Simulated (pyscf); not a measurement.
# Four-centre exchange: H₂N–B(Cl)–Cl + silane (SiH₄) → H₂N–B(SiH₃)–Cl + hydrogen chloride (HCl)

Gas phase, singlet surface, charge 0. Bonds broken: B2–Cl3, Si7–H8. Bonds formed: B2–Si7, Cl3–H8. Optimised with ωB97X-D3(BJ)/def2-SVP in PySCF.

Transition state (Å):

```xyz
11

N     -1.6237    -0.7614     1.0076
B     -1.5931     0.0032    -0.1794
Cl    -0.8113    -1.2203    -1.9536
Cl    -3.0402     0.8464    -0.7760
H     -0.8101    -1.2736     1.3257
H     -2.5011    -1.1769     1.3005
Si    -0.0058     1.4745     0.0170
H     -0.4692     0.0359    -0.9865
H      0.3724     2.2167    -1.2136
H      1.1925     0.8844     0.6752
H     -0.7616     2.3384     0.9576
```

One imaginary mode, 964i cm⁻¹; descent along it reached the two sides named.

```csv
bond,change,reactant side (Å),saddle,product side
B2–Cl3,breaks,1.766,2.293,3.4
Si7–H8,breaks,1.489,1.814,3.4
B2–Si7,forms,3.6,2.173,2.020
Cl3–H8,forms,3.3,1.622,1.289
```

Electronic energies relative to the separated reactants (eV):

```json
[
 {"level": "ωB97X-D3(BJ)/def2-TZVP", "barrier": "2.30", "reaction energy": "+0.95", "reverse barrier": "1.35"},
 {"level": "PBE/def2-TZVP", "barrier": "1.95", "reaction energy": "+0.92", "reverse barrier": "1.03"},
 {"level": "r²SCAN/def2-TZVP", "barrier": "2.07", "reaction energy": "+1.01", "reverse barrier": "1.06"},
 {"level": "B3LYP-D3(BJ)/def2-TZVP", "barrier": "2.21", "reaction energy": "+0.98", "reverse barrier": "1.24"},
 {"level": "PBE0-D3(BJ)/def2-TZVP", "barrier": "2.05", "reaction energy": "+0.94", "reverse barrier": "1.12"},
 {"level": "M06-2X/def2-TZVP", "barrier": "2.36", "reaction energy": "+1.02", "reverse barrier": "1.34"},
 {"level": "ωB97M-D3(BJ)/def2-TZVP", "barrier": "2.37", "reaction energy": "+1.01", "reverse barrier": "1.36"},
 {"level": "HF/def2-TZVP", "barrier": "3.40", "reaction energy": "+1.12", "reverse barrier": "2.28"}
]
```

With ωB97M-D3(BJ)/def2-TZVP energies and thermal terms (ideal gas, 1 atm, RRHO with modes under 100 cm⁻¹ raised to 100, one conformer, R ln 2 for chiral ones without a mode under 150 cm⁻¹), in eV:

```json
[
 {"T (K)": "298", "ΔH‡": "2.35", "ΔG‡": "2.75", "ΔH": "+1.02", "ΔG": "+0.97"},
 {"T (K)": "600", "ΔH‡": "2.38", "ΔG‡": "3.15", "ΔH": "+1.05", "ΔG": "+0.91"},
 {"T (K)": "900", "ΔH‡": "2.42", "ΔG‡": "3.53", "ΔH": "+1.07", "ΔG": "+0.83"},
 {"T (K)": "1200", "ΔH‡": "2.45", "ΔG‡": "3.90", "ΔH": "+1.08", "ΔG": "+0.75"}
]
```

The same reactants have a lower exit, to H₂N–SiH₃ + Cl–BH–Cl (barrier +0.95 eV at ωB97M-D3(BJ)/def2-TZVP, against +2.37 eV here). One saddle was located; it need not be the lowest between these sides.
